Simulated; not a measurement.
Two isomers of C3H4O2: A = `O=CCC=O`, B = `O=C1CCO1`.

Isolated molecules relaxed with PBE0-D4/def2-TZVP; ΔE leaves out vibrations. CCSD(T)/CBS is the MP2 limit (def2-TZVPP, def2-QZVPP) plus CCSD(T) − MP2 in def2-TZVPP, frozen cores. DFT in def2-TZVPP. Each species was taken in one conformer, which may not be the lowest.

(1) Which isomer does CCSD(T)/CBS put lower? Give the gap. (Estimate.)

(2) Give E(B) − E(A) in kJ/mol with LDA (SPW92), MP2/def2-TZVPP, HF/def2-TZVPP, CCSD(T)/def2-TZVPP, PBE0-D4, BLYP-D4, ωB97M-V. (Estimate.)

(3) Does the order hold for the free energy at 298.15 K (harmonic terms from PBE0-D4)? (Estimate.)

Largest T1 diagnostic: 0.016.

Results:

(1) The program gave: B, by 36.0 kJ/mol.

(2) The calculation gave: LDA (SPW92) -74.2, MP2/def2-TZVPP -42.7, HF/def2-TZVPP -17.5, CCSD(T)/def2-TZVPP -36.2, PBE0-D4 -51.8, BLYP-D4 -21.1, ωB97M-V -41.9. None reverses the order clearly.

(3) The program gave: Yes: G(B) − G(A) = -20.0 kJ/mol, for one conformer each. Modes under 60 cm⁻¹, often nearly free rotors, make the harmonic entropy too high.

At CCSD(T), def2-SVP lies +12.1 kJ/mol from the extrapolated value and def2-TZVPP −0.2 kJ/mol. From r2SCAN to r2SCAN0 (25 % exact exchange), in def2-TZVPP and without D4, E(B) − E(A) moves by −5.1 kJ/mol.

Wall times of runs on species here (9 atoms): BLYP-D4/def2-TZVPP single point (2 runs), 1.3 to 3.1 s each; B97M-V/def2-TZVPP single point (2 runs), 5.5 to 12 s each; MP2/def2-QZVPP single point (2 runs), 13 to 42 s each; PBE0-D4/def2-TZVP vibrational analysis (2 runs), 71 s to 5.7 min each. They ran on 2 to 4 threads of Arm Neoverse V1 (where recorded). Some hosts were shared, and the program was a development build.
